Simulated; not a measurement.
Results of PBE-D3(BJ) (PAW) for spinel ZnGa₂O₄.

Settings: plane-wave cutoff 520 eV, 8×8×8 k mesh, Fermi–Dirac smearing 0.01 eV, scalar-relativistic PAW data made under PBE.

The cell is scaled about its equilibrium volume:

Shape and atoms are relaxed at each volume.

```csv
V (Å³/atom),P (GPa),direct gap at Γ (eV),smallest gap on the k mesh (eV)
10.143,7.93,2.927,2.738
10.354,3.75,2.781,2.596
10.566,0.00,2.640,2.458
10.777,-3.35,2.503,2.325
10.988,-6.35,2.371,2.196
```

The fundamental gap (2.46 eV at the equilibrium volume, with added k points) lies elsewhere than Γ–Γ.

Note: the bulk modulus comes from volumes at which shape and atoms were relaxed.

Spin–orbit coupling is not included.

The program is a code for electronic structure.
